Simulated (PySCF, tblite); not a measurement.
# CHNO: changes of charge, part 4 of 4

tblite 0.8.0 and PySCF 2.14.0. Atoms count from 0. Earlier steps stand in the parts before.

### Step 37. Changes of charge: MP2/ma-def2-TZVP

This step combines the energies above: geometries from PBE0-D3(BJ)/ma-def2-SVP, zero-point and thermal terms from PBE0-D3(BJ)/ma-def2-SVP.

The job: settings as JSON, then the geometry in Å.

```
{"job": {"kind": "rx", "dirs": [1, -1], "geom": {"xc": "PBE0", "basis": "ma-def2-SVP", "d3": "d3bj", "grid": 1}, "hess": 1, "level": {"xc": "MP2", "basis": "ma-def2-TZVP"}}, "charge": 0, "multiplicity": 1}
N     -0.693052     0.270314    -0.162189
C      0.465759     0.044650    -0.426774
O      1.576857    -0.057719    -0.759940
H     -1.329243    -0.242644     0.428740
```

Output (the driver's rows laid out field by field):

```text
ionisation and electron attachment, MP2/ma-def2-TZVP // PBE0-D3(BJ)/ma-def2-SVP

row 1
  change                  oxidation
  charge                  1
  multiplicity            2
  vertical_ev             12.2992
  vertical_s2             0.922
  formula                 CHNO
  smiles                  [NH+]=C=O
  kept                    yes
  pieces                  1
  point_group             Cs
  adiabatic_electronic_ev 12.0234
  adiabatic_ev            11.9653
  free_energy_ev          11.9436
  s2                      0.878
  bonds_moved             0 1 1.21 1.258; 0 3 1.008 1.036; 1 2 1.164 1.138
  spin_on                 0 N 0.933; 2 O 0.559; 1 C -0.452
  charge_moved            0 N 0.447; 2 O 0.41; 3 H 0.082
  vertical_back_ev        11.8868
  relaxation_parent_ev    0.1366
  relaxation_ion_ev       0.2758
  reorganisation_ev       0.4124

row 2
  change                  reduction
  charge                  -1
  multiplicity            2
  vertical_ev             -0.7562
  vertical_s2             0.75
  formula                 CHNO
  smiles                  N=[C][O-]
  kept                    yes
  pieces                  1
  point_group             Cs
  adiabatic_electronic_ev -0.8126
  adiabatic_ev            -0.7913
  free_energy_ev          -0.756
  s2                      0.765
  bonds_moved             0 1 1.21 1.3; 1 2 1.164 1.223; 0 3 1.008 1.018
  spin_on                 1 C 0.712; 2 O 0.212; 0 N 0.081
  charge_moved            1 C -0.437; 2 O -0.24; 0 N -0.207; 3 H -0.116
  vertical_back_ev        0.3682
  relaxation_parent_ev    1.1808
  relaxation_ion_ev       -0.0564
  reorganisation_ev       1.1244
  faults                  relaxed_structure_higher_than_vertical
```

Wall time 22 s (1 thread of Arm Neoverse V1, shared host); peak memory 0.48 GiB.

Energy taken up on oxidation, or given off on reduction (eV; adiabatic with zero-point energy):

| change | product | vertical | adiabatic | free energy | reorganisation | ⟨S²⟩ |
| --- | --- | --- | --- | --- | --- | --- |
| oxidation (multiplicity 2) | [NH+]=C=O | 12.30 | 11.97 | 11.94 | 0.41 | 0.88 |
| reduction (multiplicity 2) | N=[C][O-] | -0.76 | -0.79 | -0.76 | 1.12 | 0.77 |

On oxidation to multiplicity 2 charge changes most on N0 (+0.45 e), O2 (+0.41 e), H3 (+0.08 e); the spin sits on N0 (0.93), O2 (0.56), C1 (-0.45); the bond N0–C1 goes from 1.210 to 1.258 Å.

On reduction to multiplicity 2 charge changes most on C1 (-0.44 e), O2 (-0.24 e), N0 (-0.21 e); the spin sits on C1 (0.71), O2 (0.21), N0 (0.08); the bond N0–C1 goes from 1.210 to 1.300 Å.

The driver flags rows whose values are rough: a relaxed structure above the vertical one (reduction).

### Step 38. Single point (CHNO): HF/ma-def2-TZVP

Geometry: PBE0-D3(BJ)/ma-def2-SVP.

The job: settings as JSON, then the geometry in Å.

```
{"job": {"kind": "sp", "xc": "HF", "basis": "ma-def2-TZVP", "grid": 2}, "charge": 0, "multiplicity": 1}
N     -0.693052     0.270314    -0.162189
C      0.465759     0.044650    -0.426774
O      1.576857    -0.057719    -0.759940
H     -1.329243    -0.242644     0.428740
```

The program printed:

```text
final grid: 38784 points
cycle   1  E = -167.7507444718  dE =  6.327e-01  |g| = 6.386e-01  |ddm| = 1.604e+00
cycle   2  E = -167.7979849279  dE = -4.724e-02  |g| = 4.660e-01  |ddm| = 5.429e-01
cycle   3  E = -167.8349775895  dE = -3.699e-02  |g| = 6.058e-02  |ddm| = 2.419e-01
cycle   4  E = -167.8357675998  dE = -7.900e-04  |g| = 2.339e-02  |ddm| = 4.496e-02
cycle   5  E = -167.8359151307  dE = -1.475e-04  |g| = 7.149e-03  |ddm| = 1.823e-02
cycle   6  E = -167.8359364417  dE = -2.131e-05  |g| = 2.651e-03  |ddm| = 5.762e-03
cycle   7  E = -167.8359441624  dE = -7.721e-06  |g| = 1.228e-03  |ddm| = 4.541e-03
cycle   8  E = -167.8359461639  dE = -2.002e-06  |g| = 3.978e-04  |ddm| = 2.844e-03
cycle   9  E = -167.8359463746  dE = -2.107e-07  |g| = 9.800e-05  |ddm| = 1.110e-03
cycle  10  E = -167.8359463821  dE = -7.479e-09  |g| = 2.526e-05  |ddm| = 1.997e-04
converged SCF energy = -167.8359463821
```

Wall time 0.36 s (1 thread of Arm Neoverse V1, shared host); peak memory 0.48 GiB.

### Step 39. Single point (CHNO+ (doublet)): HF/ma-def2-TZVP

Geometry: PBE0-D3(BJ)/ma-def2-SVP, that of another charge or spin state.

The job: settings as JSON, then the geometry in Å.

```
{"job": {"kind": "sp", "xc": "HF", "basis": "ma-def2-TZVP", "grid": 2}, "charge": 1, "multiplicity": 2}
N     -0.693052     0.270314    -0.162189
C      0.465759     0.044650    -0.426774
O      1.576857    -0.057719    -0.759940
H     -1.329243    -0.242644     0.428740
```

The program printed:

```text
final grid: 38784 points
cycle   1  E = -167.4385704133  dE = -5.708e-02  |g| = 1.398e-01  |ddm| = 2.671e-01
cycle   2  E = -167.4490140790  dE = -1.044e-02  |g| = 6.806e-02  |ddm| = 1.065e-01
cycle   3  E = -167.4522985291  dE = -3.284e-03  |g| = 3.647e-02  |ddm| = 4.127e-02
cycle   4  E = -167.4546009931  dE = -2.302e-03  |g| = 2.292e-02  |ddm| = 4.162e-02
cycle   5  E = -167.4560169232  dE = -1.416e-03  |g| = 1.583e-02  |ddm| = 3.828e-02
cycle   6  E = -167.4566438327  dE = -6.269e-04  |g| = 1.072e-02  |ddm| = 2.225e-02
cycle   7  E = -167.4573346072  dE = -6.908e-04  |g| = 5.435e-03  |ddm| = 3.728e-02
cycle   8  E = -167.4574945470  dE = -1.599e-04  |g| = 1.456e-03  |ddm| = 2.156e-02
cycle   9  E = -167.4575020691  dE = -7.522e-06  |g| = 5.715e-04  |ddm| = 4.138e-03
cycle  10  E = -167.4575029085  dE = -8.394e-07  |g| = 2.688e-04  |ddm| = 1.215e-03
cycle  11  E = -167.4575030814  dE = -1.728e-07  |g| = 1.177e-04  |ddm| = 5.108e-04
cycle  12  E = -167.4575031197  dE = -3.838e-08  |g| = 3.576e-05  |ddm| = 2.790e-04
cycle  13  E = -167.4575031224  dE = -2.614e-09  |g| = 1.291e-05  |ddm| = 6.909e-05
converged SCF energy = -167.4575031224
```

Wall time 0.53 s (1 thread of Arm Neoverse V1, shared host); peak memory 0.48 GiB.

### Step 40. Single point (CHNO): HF/ma-def2-TZVP

Geometry: PBE0-D3(BJ)/ma-def2-SVP, that of another charge or spin state.

The job: settings as JSON, then the geometry in Å.

```
{"job": {"kind": "sp", "xc": "HF", "basis": "ma-def2-TZVP", "grid": 2}, "charge": 0, "multiplicity": 1}
N     -0.753931     0.067010    -0.293971
C      0.490791     0.015601    -0.469308
O      1.581206     0.002765    -0.795664
H     -1.268970    -0.062104     0.595849
```

The program printed:

```text
final grid: 38784 points
cycle   1  E = -167.7452314270  dE =  5.718e-01  |g| = 6.365e-01  |ddm| = 1.600e+00
cycle   2  E = -167.7944154571  dE = -4.918e-02  |g| = 4.521e-01  |ddm| = 5.391e-01
cycle   3  E = -167.8291070600  dE = -3.469e-02  |g| = 5.779e-02  |ddm| = 2.320e-01
cycle   4  E = -167.8298502736  dE = -7.432e-04  |g| = 2.279e-02  |ddm| = 4.435e-02
cycle   5  E = -167.8299912511  dE = -1.410e-04  |g| = 7.407e-03  |ddm| = 1.874e-02
cycle   6  E = -167.8300133397  dE = -2.209e-05  |g| = 2.743e-03  |ddm| = 5.884e-03
cycle   7  E = -167.8300210968  dE = -7.757e-06  |g| = 1.232e-03  |ddm| = 4.616e-03
cycle   8  E = -167.8300231021  dE = -2.005e-06  |g| = 4.303e-04  |ddm| = 2.808e-03
cycle   9  E = -167.8300233579  dE = -2.558e-07  |g| = 1.164e-04  |ddm| = 1.221e-03
cycle  10  E = -167.8300233687  dE = -1.072e-08  |g| = 2.795e-05  |ddm| = 2.550e-04
cycle  11  E = -167.8300233691  dE = -4.038e-10  |g| = 5.168e-06  |ddm| = 4.661e-05
converged SCF energy = -167.8300233691
```

Run time: 0.37 s. Hardware: 1 thread of Arm Neoverse V1, shared host; peak memory 0.48 GiB.

### Step 41. Single point (CHNO+ (doublet), [NH+]=C=O): HF/ma-def2-TZVP

Geometry: PBE0-D3(BJ)/ma-def2-SVP.

The job: settings as JSON, then the geometry in Å.

```
{"job": {"kind": "sp", "xc": "HF", "basis": "ma-def2-TZVP", "grid": 2}, "charge": 1, "multiplicity": 2}
N     -0.753931     0.067010    -0.293971
C      0.490791     0.015601    -0.469308
O      1.581206     0.002765    -0.795664
H     -1.268970    -0.062104     0.595849
```

The program printed:

```text
final grid: 38784 points
cycle   1  E = -167.4436797858  dE = -5.774e-02  |g| = 1.562e-01  |ddm| = 2.887e-01
cycle   2  E = -167.4537544774  dE = -1.007e-02  |g| = 8.350e-02  |ddm| = 1.228e-01
cycle   3  E = -167.4573573194  dE = -3.603e-03  |g| = 3.405e-02  |ddm| = 4.898e-02
cycle   4  E = -167.4585438330  dE = -1.187e-03  |g| = 2.078e-02  |ddm| = 2.639e-02
cycle   5  E = -167.4594409050  dE = -8.971e-04  |g| = 1.294e-02  |ddm| = 3.005e-02
cycle   6  E = -167.4598428642  dE = -4.020e-04  |g| = 9.366e-03  |ddm| = 1.761e-02
cycle   7  E = -167.4603539427  dE = -5.111e-04  |g| = 5.998e-03  |ddm| = 3.029e-02
cycle   8  E = -167.4606153892  dE = -2.614e-04  |g| = 2.063e-03  |ddm| = 3.162e-02
cycle   9  E = -167.4606331571  dE = -1.777e-05  |g| = 7.543e-04  |ddm| = 7.484e-03
cycle  10  E = -167.4606347670  dE = -1.610e-06  |g| = 3.715e-04  |ddm| = 1.859e-03
cycle  11  E = -167.4606351322  dE = -3.652e-07  |g| = 1.748e-04  |ddm| = 8.358e-04
cycle  12  E = -167.4606352230  dE = -9.084e-08  |g| = 5.457e-05  |ddm| = 5.022e-04
cycle  13  E = -167.4606352298  dE = -6.813e-09  |g| = 2.813e-05  |ddm| = 1.213e-04
converged SCF energy = -167.4606352298
```

Wall time 0.55 s (1 thread of Arm Neoverse V1, shared host); peak memory 0.48 GiB.

### Step 42. Single point (CHNO− (doublet)): HF/ma-def2-TZVP

Geometry: PBE0-D3(BJ)/ma-def2-SVP, that of another charge or spin state.

The job: settings as JSON, then the geometry in Å.

```
{"job": {"kind": "sp", "xc": "HF", "basis": "ma-def2-TZVP", "grid": 2}, "charge": -1, "multiplicity": 2}
N     -0.693052     0.270314    -0.162189
C      0.465759     0.044650    -0.426774
O      1.576857    -0.057719    -0.759940
H     -1.329243    -0.242644     0.428740
```

The program printed:

```text
final grid: 38784 points
cycle   1  E = -167.8012105194  dE = -8.509e-04  |g| = 1.712e-02  |ddm| = 5.558e-02
cycle   2  E = -167.8013252105  dE = -1.147e-04  |g| = 1.327e-02  |ddm| = 8.913e-01
cycle   3  E = -167.8014063586  dE = -8.115e-05  |g| = 2.784e-03  |ddm| = 2.452e-01
cycle   4  E = -167.8014329681  dE = -2.661e-05  |g| = 1.349e-03  |ddm| = 5.056e-01
cycle   5  E = -167.8014500577  dE = -1.709e-05  |g| = 6.238e-04  |ddm| = 5.641e-01
cycle   6  E = -167.8014559636  dE = -5.906e-06  |g| = 3.317e-04  |ddm| = 4.473e-01
cycle   7  E = -167.8014574906  dE = -1.527e-06  |g| = 1.681e-04  |ddm| = 2.986e-01
cycle   8  E = -167.8014578531  dE = -3.625e-07  |g| = 8.313e-05  |ddm| = 2.152e-01
cycle   9  E = -167.8014579187  dE = -6.566e-08  |g| = 3.832e-05  |ddm| = 1.101e-01
cycle  10  E = -167.8014579337  dE = -1.496e-08  |g| = 2.415e-05  |ddm| = 3.926e-02
cycle  11  E = -167.8014579418  dE = -8.094e-09  |g| = 1.060e-05  |ddm| = 2.408e-02
converged SCF energy = -167.8014579418
```

Run time: 0.49 s. Hardware: 1 thread of Arm Neoverse V1, shared host; peak memory 0.48 GiB.

### Step 43. Single point (CHNO): HF/ma-def2-TZVP

Geometry: PBE0-D3(BJ)/ma-def2-SVP, that of another charge or spin state.

The job: settings as JSON, then the geometry in Å.

```
{"job": {"kind": "sp", "xc": "HF", "basis": "ma-def2-TZVP", "grid": 2}, "charge": 0, "multiplicity": 1}
N     -0.756860     0.192604    -0.211296
C      0.511647    -0.084762    -0.266957
O      1.494510     0.418749    -0.792322
H     -1.229287    -0.512153     0.350373
```

The program printed:

```text
final grid: 38784 points
cycle   1  E = -167.6412245137  dE =  3.907e-01  |g| = 7.362e-01  |ddm| = 1.537e+00
cycle   2  E = -167.6810281950  dE = -3.980e-02  |g| = 6.777e-01  |ddm| = 7.823e-01
cycle   3  E = -167.7636381300  dE = -8.261e-02  |g| = 6.633e-02  |ddm| = 3.354e-01
cycle   4  E = -167.7647767618  dE = -1.139e-03  |g| = 3.281e-02  |ddm| = 6.079e-02
cycle   5  E = -167.7651212390  dE = -3.445e-04  |g| = 1.215e-02  |ddm| = 3.309e-02
cycle   6  E = -167.7652268457  dE = -1.056e-04  |g| = 6.785e-03  |ddm| = 1.469e-02
cycle   7  E = -167.7652967529  dE = -6.991e-05  |g| = 3.480e-03  |ddm| = 1.618e-02
cycle   8  E = -167.7653206673  dE = -2.391e-05  |g| = 1.097e-03  |ddm| = 1.294e-02
cycle   9  E = -167.7653228203  dE = -2.153e-06  |g| = 3.485e-04  |ddm| = 4.448e-03
cycle  10  E = -167.7653229571  dE = -1.368e-07  |g| = 1.347e-04  |ddm| = 9.041e-04
cycle  11  E = -167.7653229756  dE = -1.848e-08  |g| = 3.611e-05  |ddm| = 3.134e-04
cycle  12  E = -167.7653229769  dE = -1.237e-09  |g| = 2.293e-05  |ddm| = 8.841e-05
converged SCF energy = -167.7653229769
```

It took 0.4 s on 1 thread of Arm Neoverse V1, shared host; peak memory 0.48 GiB.

### Step 44. Single point (CHNO− (doublet), N=[C][O-]): HF/ma-def2-TZVP

Geometry: PBE0-D3(BJ)/ma-def2-SVP.

The job: settings as JSON, then the geometry in Å.

```
{"job": {"kind": "sp", "xc": "HF", "basis": "ma-def2-TZVP", "grid": 2}, "charge": -1, "multiplicity": 2}
N     -0.756860     0.192604    -0.211296
C      0.511647    -0.084762    -0.266957
O      1.494510     0.418749    -0.792322
H     -1.229287    -0.512153     0.350373
```

The program printed:

```text
final grid: 38784 points
cycle   1  E = -167.7755108684  dE = -1.638e-02  |g| = 7.819e-02  |ddm| = 2.183e-01
cycle   2  E = -167.7827713586  dE = -7.260e-03  |g| = 6.137e-02  |ddm| = 3.507e+00
cycle   3  E = -167.7861082196  dE = -3.337e-03  |g| = 3.261e-02  |ddm| = 8.164e-01
cycle   4  E = -167.7913388358  dE = -5.231e-03  |g| = 2.292e-02  |ddm| = 2.016e+00
cycle   5  E = -167.7945832393  dE = -3.244e-03  |g| = 1.238e-02  |ddm| = 1.327e+00
cycle   6  E = -167.7943640588  dE =  2.192e-04  |g| = 1.748e-02  |ddm| = 3.486e-01
cycle   7  E = -167.7950167946  dE = -6.527e-04  |g| = 5.569e-03  |ddm| = 3.796e-01
cycle   8  E = -167.7950641452  dE = -4.735e-05  |g| = 1.807e-03  |ddm| = 8.617e-02
cycle   9  E = -167.7950698603  dE = -5.715e-06  |g| = 9.896e-04  |ddm| = 2.694e-02
cycle  10  E = -167.7950722649  dE = -2.405e-06  |g| = 8.608e-04  |ddm| = 2.014e-02
cycle  11  E = -167.7950738477  dE = -1.583e-06  |g| = 3.443e-04  |ddm| = 1.526e-02
cycle  12  E = -167.7950743485  dE = -5.008e-07  |g| = 1.516e-04  |ddm| = 5.916e-03
cycle  13  E = -167.7950744325  dE = -8.402e-08  |g| = 8.967e-05  |ddm| = 9.961e-04
cycle  14  E = -167.7950744601  dE = -2.757e-08  |g| = 5.669e-05  |ddm| = 6.860e-04
cycle  15  E = -167.7950744744  dE = -1.435e-08  |g| = 3.006e-05  |ddm| = 2.413e-04
cycle  16  E = -167.7950744787  dE = -4.224e-09  |g| = 1.350e-05  |ddm| = 1.521e-04
converged SCF energy = -167.7950744787
```

Run time: 0.64 s. Hardware: 1 thread of Arm Neoverse V1, shared host; peak memory 0.48 GiB.

### Step 45. Changes of charge: HF/ma-def2-TZVP

This step combines the energies above: geometries from PBE0-D3(BJ)/ma-def2-SVP, zero-point and thermal terms from PBE0-D3(BJ)/ma-def2-SVP.

The job: settings as JSON, then the geometry in Å.

```
{"job": {"kind": "rx", "dirs": [1, -1], "geom": {"xc": "PBE0", "basis": "ma-def2-SVP", "d3": "d3bj", "grid": 1}, "hess": 1, "level": {"xc": "HF", "basis": "ma-def2-TZVP"}}, "charge": 0, "multiplicity": 1}
N     -0.693052     0.270314    -0.162189
C      0.465759     0.044650    -0.426774
O      1.576857    -0.057719    -0.759940
H     -1.329243    -0.242644     0.428740
```

Output (the driver's rows laid out field by field):

```text
ionisation and electron attachment, HF/ma-def2-TZVP // PBE0-D3(BJ)/ma-def2-SVP

row 1
  change                  oxidation
  charge                  1
  multiplicity            2
  vertical_ev             10.298
  vertical_s2             0.922
  formula                 CHNO
  smiles                  [NH+]=C=O
  kept                    yes
  pieces                  1
  point_group             Cs
  adiabatic_electronic_ev 10.2127
  adiabatic_ev            10.1547
  free_energy_ev          10.133
  s2                      0.878
  bonds_moved             0 1 1.21 1.258; 0 3 1.008 1.036; 1 2 1.164 1.138
  spin_on                 0 N 0.933; 2 O 0.559; 1 C -0.452
  charge_moved            0 N 0.447; 2 O 0.41; 3 H 0.082
  vertical_back_ev        10.0516
  relaxation_parent_ev    0.1612
  relaxation_ion_ev       0.0852
  reorganisation_ev       0.2464

row 2
  change                  reduction
  charge                  -1
  multiplicity            2
  vertical_ev             -0.9385
  vertical_s2             0.75
  formula                 CHNO
  smiles                  N=[C][O-]
  kept                    yes
  pieces                  1
  point_group             Cs
  adiabatic_electronic_ev -1.1122
  adiabatic_ev            -1.0909
  free_energy_ev          -1.0556
  s2                      0.765
  bonds_moved             0 1 1.21 1.3; 1 2 1.164 1.223; 0 3 1.008 1.018
  spin_on                 1 C 0.712; 2 O 0.212; 0 N 0.081
  charge_moved            1 C -0.437; 2 O -0.24; 0 N -0.207; 3 H -0.116
  vertical_back_ev        0.8096
  relaxation_parent_ev    1.9218
  relaxation_ion_ev       -0.1737
  reorganisation_ev       1.7481
  faults                  relaxed_structure_higher_than_vertical
```

Run time: 3.6 s. Hardware: 1 thread of Arm Neoverse V1, shared host; peak memory 0.48 GiB.

Energy taken up on oxidation, or given off on reduction (eV; adiabatic with zero-point energy):

| change | product | vertical | adiabatic | free energy | reorganisation | ⟨S²⟩ |
| --- | --- | --- | --- | --- | --- | --- |
| oxidation (multiplicity 2) | [NH+]=C=O | 10.30 | 10.15 | 10.13 | 0.25 | 0.88 |
| reduction (multiplicity 2) | N=[C][O-] | -0.94 | -1.09 | -1.06 | 1.75 | 0.77 |

On oxidation to multiplicity 2 charge changes most on N0 (+0.45 e), O2 (+0.41 e), H3 (+0.08 e); the spin sits on N0 (0.93), O2 (0.56), C1 (-0.45); the bond N0–C1 goes from 1.210 to 1.258 Å.

On reduction to multiplicity 2 charge changes most on C1 (-0.44 e), O2 (-0.24 e), N0 (-0.21 e); the spin sits on C1 (0.71), O2 (0.21), N0 (0.08); the bond N0–C1 goes from 1.210 to 1.300 Å.

The driver flags rows whose values are rough: a relaxed structure above the vertical one (reduction).

### Step 46. Results

What follows sums up all 4 parts.

| quantity | value |
| --- | --- |
| strongest single infrared mode (GFN2-xTB) | 2512 cm⁻¹, 969 km/mol |
| zero-point energy (GFN2-xTB) | 13.3 kcal/mol |
| point group | Cs |
| rotational constants (main isotopes) | 997.53, 11.06, 10.94 GHz |
| ionisation energy (wB97X-D3(BJ)/ma-def2-TZVP) | vertical 11.76 eV, adiabatic 11.60 eV |
| electron affinity (wB97X-D3(BJ)/ma-def2-TZVP) | vertical -0.72 eV, adiabatic -0.43 eV (unbound: the value hangs on the basis) |
| ionisation energy (CCSD(T)/ma-def2-TZVP) | vertical 11.59 eV, adiabatic 11.42 eV |
| electron affinity (CCSD(T)/ma-def2-TZVP) | vertical -0.72 eV, adiabatic -0.59 eV (unbound: the value hangs on the basis) |
| ionisation energy (MP2/ma-def2-TZVP) | vertical 12.30 eV, adiabatic 11.97 eV |
| electron affinity (MP2/ma-def2-TZVP) | vertical -0.76 eV, adiabatic -0.79 eV (unbound: the value hangs on the basis) |
| ionisation energy (HF/ma-def2-TZVP) | vertical 10.30 eV, adiabatic 10.15 eV |
| electron affinity (HF/ma-def2-TZVP) | vertical -0.94 eV, adiabatic -1.09 eV (unbound: the value hangs on the basis) |

In words: No mode is imaginary among the 6: a minimum at this level. The strongest single mode, at 2512 cm⁻¹, moves mainly C1. GFN2-xTB is a fitted tight-binding method: band positions and strengths are rough. Its intensities can rank the bands wrongly. The optimisation took 4 steps and gained 0.044 eV; among the close pairs (by a distance rule), N0–C1 changed most, from 1.191 to 1.210 Å (PBE0/ma-def2-SVP). At wB97X-D3(BJ)/ma-def2-TZVP, relaxation with the zero-point term after oxidation moves the energy taken up from 11.76 eV (vertical) to 11.60 eV (adiabatic, with zero-point energy). At wB97X-D3(BJ)/ma-def2-TZVP, relaxation with the zero-point term after reduction moves the energy given off from -0.72 eV (vertical) to -0.43 eV (adiabatic, with zero-point energy). In steps 23, 25, 31, 33, 39, 41 the state is spin-contaminated. The driver flags rows whose values are rough: a relaxed structure above the vertical one (reduction).
